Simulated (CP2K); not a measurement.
# UBLYP-D3(BJ)/DZVP-MOLOPT-SR-GTH (core potential) run of [CF2]+ (SMILES F[C+]F)

Aim: the vertical doublet–quartet gap of [CF2]+ at UBLYP-D3(BJ)/DZVP-MOLOPT-SR-GTH (core potential), from 2 runs. 

The results are computed with CP2K 2026.2.

3 further runs of the same task are left out: 2 that didn't finish, 1 set aside as unsound or not needed.

### 1 The structure to begin with

[CF2]+: 3 atoms, total charge +1, spin state doublet. As SMILES, `F[C+]F`. Geometry: relaxed at PBE0-D4/def2-TZVP.

Bond lengths: F1–C2 1.214 Å, C2–F3 1.214 Å. Angles: F1–C2–F3 124.6°.

### 2 A single-point energy at UBLYP-D3(BJ)/DZVP-MOLOPT-SR-GTH (core potential)

The input, job.inp:

```
&GLOBAL
    PROJECT_NAME job
    RUN_TYPE ENERGY
    PRINT_LEVEL MEDIUM
&END GLOBAL

&FORCE_EVAL
    METHOD Quickstep
    &DFT
        BASIS_SET_FILE_NAME BASIS_MOLOPT
        POTENTIAL_FILE_NAME GTH_POTENTIALS
        CHARGE 1
        MULTIPLICITY 2
        UNRESTRICTED_KOHN_SHAM T
        &QS
            METHOD GPW
            EPS_DEFAULT 1.0E-10
        &END QS
        ! plane-wave cutoff in Ry
        &MGRID
            CUTOFF 400
            REL_CUTOFF 50
            NGRIDS 4
        &END MGRID
        &POISSON
            PERIODIC NONE
            POISSON_SOLVER MULTIPOLE
        &END POISSON
        ! self-consistent field
        &SCF
            SCF_GUESS ATOMIC
            EPS_SCF 1.0E-05
            MAX_SCF 40
            &OT
                MINIMIZER DIIS
                PRECONDITIONER FULL_ALL
            &END OT
            &OUTER_SCF
                EPS_SCF 1.0E-05
                MAX_SCF 2
            &END OUTER_SCF
        &END SCF
        &XC
            &XC_FUNCTIONAL BLYP
            &END XC_FUNCTIONAL
            &VDW_POTENTIAL
                POTENTIAL_TYPE PAIR_POTENTIAL
                &PAIR_POTENTIAL
                    TYPE DFTD3(BJ)
                    PARAMETER_FILE_NAME dftd3.dat
                    REFERENCE_FUNCTIONAL BLYP
                    R_CUTOFF 15
                &END PAIR_POTENTIAL
            &END VDW_POTENTIAL
        &END XC
        ! extra output
        &PRINT
            &MOMENTS
                PERIODIC F
                REFERENCE COM
                MAX_MOMENT 1
            &END MOMENTS
            &MO_CUBES
                NLUMO 2
                NHOMO -1
                WRITE_CUBE F
            &END MO_CUBES
            &HIRSHFELD OFF
            &END HIRSHFELD
        &END PRINT
    &END DFT
    ! structure
    &SUBSYS
        ! vacuum box
        &CELL
            ABC 8 8.7 7.8
            PERIODIC NONE
        &END CELL
        &COORD
            UNIT bohr
            F      0.7164141     1.8386657     0.5975125
            C      0.5210164    -0.4183098     0.2405054
            F     -1.2374494    -1.4203559    -0.8380368
        &END COORD
        &TOPOLOGY
            &CENTER_COORDINATES
            &END CENTER_COORDINATES
        &END TOPOLOGY
        &KIND F
            BASIS_SET DZVP-MOLOPT-SR-GTH-q7
            POTENTIAL GTH-BLYP-q7
        &END KIND
        &KIND C
            BASIS_SET DZVP-MOLOPT-SR-GTH-q4
            POTENTIAL GTH-BLYP-q4
        &END KIND
    &END SUBSYS
&END FORCE_EVAL
```

Started as:

```bash
$ OMP_NUM_THREADS=1 cp2k.psmp job.inp > job.out
```

Output:

```text
CP2K| version string:                                       CP2K version 2026.2
 CP2K| Input file name                                                   job.inp

 GLOBAL| Basis set file name                                        BASIS_MOLOPT
 GLOBAL| Potential file name                                      GTH_POTENTIALS
 GLOBAL| Coordinate file name                                      __STD_INPUT__
 GLOBAL| Method name                                                        CP2K
 GLOBAL| Project name                                                        job
 GLOBAL| Run type                                                         ENERGY
 GLOBAL| FFT library                                                       FFTW3
 GLOBAL| Diagonalization library                                       ScaLAPACK
 GLOBAL| Global print level                                               MEDIUM
 GLOBAL| Total number of message passing processes                             1
 GLOBAL| Number of threads for this process                                    1
 GLOBAL| CPU model name                                                  UNKNOWN

 CELL| Volume [angstrom^3]:                                           542.880000
 CELL| Vector a [angstrom]:       8.000     0.000     0.000   |a| =     8.000000
 CELL| Vector b [angstrom]:       0.000     8.700     0.000   |b| =     8.700000
 CELL| Vector c [angstrom]:       0.000     0.000     7.800   |c| =     7.800000
 CELL| Angle (b,c), alpha [degree]:                                    90.000000
 CELL| Angle (a,c), beta  [degree]:                                    90.000000
 CELL| Angle (a,b), gamma [degree]:                                    90.000000
 CELL| Numerically orthorhombic:                                             YES
 CELL| Periodicity                                                          NONE

 GENERATE|  Preliminary Number of Bonds generated:                             0
 GENERATE|  Achieved consistency in connectivity generation.

 PW_GRID| Information for grid number                                          1
 PW_GRID| Cutoff [a.u.]                                                     42.1
 PW_GRID| spherical cutoff:                                                   NO
 PW_GRID|   Bounds   1              0      49                Points:          50
 PW_GRID|   Bounds   2              0      49                Points:          50
 PW_GRID|   Bounds   3              0      49                Points:          50
 PW_GRID| Volume element (a.u.^3)  0.2931E-01     Volume (a.u.^3)      3663.5359
 PW_GRID| Grid span                                                    HALFSPACE

 DFT| Spin unrestricted (spin-polarized) Kohn-Sham calculation               UKS
 DFT| Multiplicity                                                             2
 DFT| Number of spin states                                                    2
 DFT| Charge                                                                   1
 DFT| Self-interaction correction (SIC)                                       NO
 DFT| Cutoffs: density                                              1.000000E-10
 DFT|          gradient                                             1.000000E-10
 DFT|          tau                                                  1.000000E-10
 DFT|          cutoff_smoothing_range                               0.000000E+00
 DFT| XC density smoothing                                                  NONE
 DFT| XC derivatives                                                          PW

 FUNCTIONAL| BECKE88:
 FUNCTIONAL| LYP:

 vdW POTENTIAL|                                                   Pair Potential
 vdW POTENTIAL|          DFT-D3 (Version 3.1)
 vdW POTENTIAL|          Potential Form: S. Grimme et al, JCP 132: 154104 (2010)
 vdW POTENTIAL|          BJ Damping: S. Grimme et al, JCC 32: 1456 (2011)
 vdW POTENTIAL|          Cutoff Radius [Bohr]:                             28.35
 vdW POTENTIAL|          s6 Scaling Factor:                               1.0000
 vdW POTENTIAL|          a1 Damping Factor:                               0.4298
 vdW POTENTIAL|          s8 Scaling Factor:                               2.6996
 vdW POTENTIAL|          a2 Damping Factor:                               4.2359
 vdW POTENTIAL|          Cutoff for CN calculation:                   0.1000E-05

 QS| Method:                                                                 GPW
 QS| Density plane wave grid type                        NON-SPHERICAL FULLSPACE
 QS| Number of grid levels:                                                    4
 QS| Density cutoff [a.u.]:                                                200.0
 QS| Multi grid cutoff [a.u.]: 1) grid level                               200.0
 QS|                           2) grid level                                66.7
 QS|                           3) grid level                                22.2
 QS|                           4) grid level                                 7.4
 QS| Grid level progression factor:                                          3.0
 QS| Relative density cutoff [a.u.]:                                        25.0
 QS| Interaction thresholds: eps_pgf_orb:                                1.0E-05
 QS|                         eps_filter_matrix:                          0.0E+00
 QS|                         eps_core_charge:                            1.0E-12
 QS|                         eps_rho_gspace:                             1.0E-10
 QS|                         eps_rho_rspace:                             1.0E-10
 QS|                         eps_gvg_rspace:                             1.0E-05
[... 146 lines left out ...]
  Step     Update method      Time    Convergence         Total energy    Change
[... 3 lines left out ...]
  Decoupling Energy:                                               0.1073138640
[... 3 lines left out ...]
  Decoupling Energy:                                               0.1047805156
[... 3 lines left out ...]
  Decoupling Energy:                                               0.1044440856
[... 3 lines left out ...]
  Decoupling Energy:                                               0.1042102739
[... 3 lines left out ...]
  Decoupling Energy:                                               0.1042288962
[... 3 lines left out ...]
  Decoupling Energy:                                               0.1042343333
[... 3 lines left out ...]
  Decoupling Energy:                                               0.1042430578
[... 3 lines left out ...]
  Decoupling Energy:                                               0.1042605617
[... 3 lines left out ...]
  Decoupling Energy:                                               0.1042850370
[... 3 lines left out ...]
  Decoupling Energy:                                               0.1043103913
[... 3 lines left out ...]
  Decoupling Energy:                                               0.1043329966
[... 3 lines left out ...]
  Decoupling Energy:                                               0.1042954593
[... 3 lines left out ...]
  Decoupling Energy:                                               0.1043273974
[... 3 lines left out ...]
  Decoupling Energy:                                               0.1042822029
[... 3 lines left out ...]
  Decoupling Energy:                                               0.1042697650
[... 3 lines left out ...]
  Decoupling Energy:                                               0.1042707812
[... 3 lines left out ...]
  Decoupling Energy:                                               0.1042705594
[... 3 lines left out ...]
  Decoupling Energy:                                               0.1042712373
[... 3 lines left out ...]
  Decoupling Energy:                                               0.1042715028
[... 3 lines left out ...]
  Decoupling Energy:                                               0.1042714154
[... 12 lines left out ...]
  Hartree energy:                                              59.65492487212188
[... 1 line left out ...]
  Dispersion energy:                                           -0.00144755205723
[... 1 line left out ...]
  Total energy:                                               -53.65139544455628

  outer SCF iter =    1 RMS gradient =   0.26E-04 energy =        -53.6513954446

  ----------------------------------- OT ---------------------------------------
  Minimizer      : DIIS                : direct inversion
                                         in the iterative subspace
                                         using   7 DIIS vectors
                                         safer DIIS on
  Preconditioner : FULL_ALL            : diagonalization, state selective
  Precond_solver : DEFAULT
  stepsize       :    0.15000000                  energy_gap     :    0.08000000
  eps_taylor     :   0.10000E-15                  max_taylor     :             4
  ----------------------------------- OT ---------------------------------------

  Step     Update method      Time    Convergence         Total energy    Change
  ------------------------------------------------------------------------------
  Decoupling Energy:                                               0.1042714368
     1 OT DIIS     0.15E+00    1.8     0.00003356       -53.6513955411 -9.65E-08
  Decoupling Energy:                                               0.1042715133
     2 OT DIIS     0.15E+00    0.9     0.00002371       -53.6513956366 -9.55E-08
  Decoupling Energy:                                               0.1042716434
     3 OT DIIS     0.15E+00    0.9     0.00000289       -53.6513957328 -9.62E-08

  *** SCF run converged in     3 steps ***

  Electronic density on regular grids:        -17.0000001629       -0.0000001629
  Core density on regular grids:               17.9999999995       -0.0000000005
  Total charge density on r-space grids:        0.9999998366
  Total charge density g-space grids:           0.9999998366

  Overlap energy of the core charge distribution:               0.00000024073146
  Self energy of the core charge distribution:               -142.63115878564744
  Core Hamiltonian energy:                                     39.94473433952470
  Hartree energy:                                              59.65489065682977
  Exchange-correlation energy:                                -10.61841463220554
  Dispersion energy:                                           -0.00144755205723

  Total energy:                                               -53.65139573282430

  outer SCF iter =    2 RMS gradient =   0.29E-05 energy =        -53.6513957328
  outer SCF loop converged in   2 iterations or   43 steps

  Integrated spin density:                                          1.0000000064
  Integrated absolute spin density:                                 1.0375408463
  Ideal and single determinant S**2 :                    0.750000       0.752829

 !-----------------------------------------------------------------------------!
                     Mulliken Population Analysis

 #  Atom  Element  Kind  Atomic population (alpha,beta) Net charge  Spin moment
       1     F        1         3.477021     3.372373     0.150607     0.104648
       2     C        2         2.045364     1.254633     0.700003     0.790731
       3     F        1         3.477615     3.372994     0.149390     0.104621
 # Total charge and spin        9.000000     8.000000     1.000000     1.000000

 !-----------------------------------------------------------------------------!

 ELECTRIC/MAGNETIC MOMENTS
  Reference Point [Bohr]              7.74661177      8.06960550      7.45658033
  Charges
    Electronic=    -17.00000000    Core=    18.00000000    Total=     1.00000000
  Dipoles are based on the traditional operator.
  Dipole moment [Debye]
    X=  0.6858911E+00 Y= -0.5489402E+00 Z=  0.3168786E+00  Total=      0.9339132

  Eigenvalues of the occupied subspace spin            1
 ---------------------------------------------
      -1.63651860     -1.58111266     -0.99594694     -0.93331722
      -0.88054593     -0.88001000     -0.79024870     -0.77566623
      -0.62670367
 Fermi Energy [eV] :  -17.053474

  Eigenvalues of the occupied subspace spin            2
 ---------------------------------------------
      -1.62785724     -1.57252167     -0.98373257     -0.92089912
      -0.87196998     -0.84626973     -0.78912146     -0.76655376
 Fermi Energy [eV] :  -20.858989

  Using OT eigensolver for additional unoccupied orbitals spin            1
  Lowest Eigenvalues of the unoccupied subspace spin            1
 -----------------------------------------------------
 OT| Eigensolver reached convergence in 133 iterations
      -0.47180546     -0.16626749

  Using OT eigensolver for additional unoccupied orbitals spin            2
  Lowest Eigenvalues of the unoccupied subspace spin            2
 -----------------------------------------------------
 OT| Eigensolver reached convergence in 99 iterations
      -0.51149007     -0.43477816

 HOMO - LUMO gap [eV] :    4.214995
 HOMO - LUMO gap [eV] :    6.940636

 ENERGY| Total FORCE_EVAL ( QS ) energy [hartree]            -53.651395732824298

 MEMORY| Estimated peak process memory [MiB]                                 656

 -------------------------------------------------------------------------------
 ----                             MULTIGRID INFO                            ----
 -------------------------------------------------------------------------------
 count for grid        1:           6047          cutoff [a.u.]          200.00
 count for grid        2:           2878          cutoff [a.u.]           66.67
 count for grid        3:           1278          cutoff [a.u.]           22.22
 count for grid        4:            141          cutoff [a.u.]            7.41
 total gridlevel count  :          10344

 -------------------------------------------------------------------------------
 -                                                                             -
 -                                T I M I N G                                  -
 -                                                                             -
 -------------------------------------------------------------------------------
 SUBROUTINE                       CALLS  ASD         SELF TIME        TOTAL TIME
                                MAXIMUM       AVERAGE  MAXIMUM  AVERAGE  MAXIMUM
 CP2K                                 1  1.0    0.075    0.075   39.954   39.954
 qs_energies                          1  2.0    0.000    0.000   39.578   39.578
 scf_env_do_scf                       1  3.0    0.000    0.000   38.332   38.332
 scf_env_do_scf_inner_loop           43  4.0    0.003    0.003   36.737   36.737
 qs_ks_update_qs_env                 45  5.0    0.000    0.000   31.648   31.648
 rebuild_ks_matrix                   43  6.0    0.000    0.000   31.645   31.645
 qs_ks_build_kohn_sham_matrix        43  7.0    0.005    0.005   31.645   31.645
 qs_vxc_create                       43  8.0    0.001    0.001   25.571   25.571
 xc_vxc_pw_create                    43  9.0    0.422    0.422   25.570   25.570
 fft_wrap_pw1pw2                   1430 10.4    0.022    0.022   24.857   24.857
 fft_wrap_pw1pw2_200                908 11.9    0.147    0.147   23.893   23.893
 fft3d_s                           1431 12.4   15.210   15.210   15.220   15.220
 xc_pw_derive                       516 11.0    0.004    0.004   15.049   15.049
 xc_rho_set_and_dset_create          43 10.0    1.822    1.822   13.898   13.898
 xc_pw_divergence                    86 10.0    0.002    0.002   10.980   10.980
 -------------------------------------------------------------------------------

 -------------------------------------------------------------------------------
```

Wall time 41 s (1 thread of Arm Neoverse V1, shared host); peak memory 0.64 GiB.

(Continued in part 2 of 2.)
